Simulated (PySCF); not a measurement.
Match the calculated data to a structure.

All candidates are C5H10S.

| technique | computed result |
| --- | --- |
| Triplet | lowest triplet excitation (Tamm–Dancoff): 4.72 eV [TDA CAM-B3LYP/def2-SVPD] |
| UV, strongest line | among the 8 lowest singlet transitions: S2 at 6.01 eV (206 nm, f = 0.033) [TDDFT CAM-B3LYP/def2-SVPD] |
| Rotational structure | rotational constants A, B, C: 4.187, 2.837, 1.876 GHz [GFN2-xTB] |
| NMR, other nuclei | isotropic shieldings of nuclei other than C and H, by class: 470 (1 S) ppm [GIAO PBE0/pcSseg-1] |
| 13C NMR | chemical shifts (computed TMS as zero) by class: 50.0 (1 C), 43.1 (1 C), 38.6 (1 C), 35.9 (1 C), 24.8 (1 C) ppm [GIAO PBE0/pcSseg-1] |
| UV, first state | lowest singlet excitation: 5.15 eV (241 nm, f = 0.000) [TDDFT CAM-B3LYP/def2-SVPD] |
| Dipole | 2.11 D [CAM-B3LYP/def2-SVPD] |

Electronic properties: PySCF, gas phase, density fitting. Levels stand in brackets. One conformer (not necessarily the lowest) at the GFN2-xTB geometry, without solvent, vibrations or thermal averaging. NMR classes are plain means over equivalent atoms (diastereotopic ones count apart unless rotation or inversion swaps them), as if these changed places fast.

Question: Which candidate is it?
A. `CC(C)[C@H]1CS1`
B. `C=CSCCC`
C. `C[C@@H]1CCCS1`
D. `CSCC1CC1`

Answer: C. It is `C[C@@H]1CCCS1`. Numbering: `[CH3:1][C@@H:2]1[CH2:3][CH2:4][CH2:5][S:6]1`. Its formula, C5H10S, gives 1 degree of unsaturation: 1 ring and 0 π bonds in the structure found. 5 carbons fall into 5 classes; from least to most shielded: ring sp3 carbon bound to sulfur [C2] (50.0 ppm), ring CH2 carbon [C3] (43.1 ppm), ring sp3 carbon bound to sulfur [C5] (38.6 ppm), ring CH2 carbon [C4] (35.9 ppm), methyl carbon [C1] (24.8 ppm). The other shieldings belong to: 470 ppm, sulfide sulfur [S6]. The optimised geometry has point group C1 and is an asymmetric top.

The others, at the same levels:
- `C=CSCCC` fails: its computed 13C shifts are 141.3 (1 C), 109.5 (1 C), 37.6 (1 C), 22.5 (1 C), 15.1 (1 C) ppm, rotational constant A is 4.545 GHz (against 4.187 GHz) and smallest rotational constant is 1.553 GHz (against 1.876 GHz).
- `CSCC1CC1` fails: it has 4 carbon classes against 5; its computed 13C shifts are 45.2 (1 C), 20.2 (1 C), 15.0 (1 C), 6.2 (2 C) ppm, rotational constant A is 5.982 GHz (against 4.187 GHz) and smallest rotational constant is 1.422 GHz (against 1.876 GHz).
- `CC(C)[C@H]1CS1` fails: its computed 13C shifts are 44.8 (1 C), 41.8 (1 C), 27.6 (1 C), 25.0 (1 C), 24.0 (1 C) ppm, rotational constant A is 5.107 GHz (against 4.187 GHz) and smallest rotational constant is 1.531 GHz (against 1.876 GHz).

Each candidate is one conformer, not necessarily the lowest. The conformers computed, where there is a choice (atom-mapped SMILES and torsion angles):
- `[CH2:1]=[CH:2][S:3][CH2:4][CH2:5][CH3:6]`: C1–C2–S3–C4 2°, C2–S3–C4–C5 78°, S3–C4–C5–C6 67°
- `[CH3:1][S:2][CH2:3][CH:4]1[CH2:5][CH2:6]1`: C1–S2–C3–C4 -67°, S2–C3–C4–C5 168°
- `[CH3:1][CH:2]([CH3:3])[C@H:4]1[CH2:5][S:6]1`: C1–C2–C4–C5 83°

The conformers of `C[C@@H]1CCCS1` aren't listed.

Wall-clock times with 16 atoms in the input: PBE0/pcSseg-1 NMR shielding (4 runs), 14 to 25 s each; TDDFT B3LYP/def2-SVPD, 24 s; TDDFT CAM-B3LYP/def2-SVPD, 37 s; TDDFT PBE0/def2-SVPD, 38 s. They ran on one thread of Intel Xeon Platinum 8375C or Intel Xeon at 2.7 GHz (where recorded). Each time covers all that its run computed. Some hosts were shared, so the times are rough.
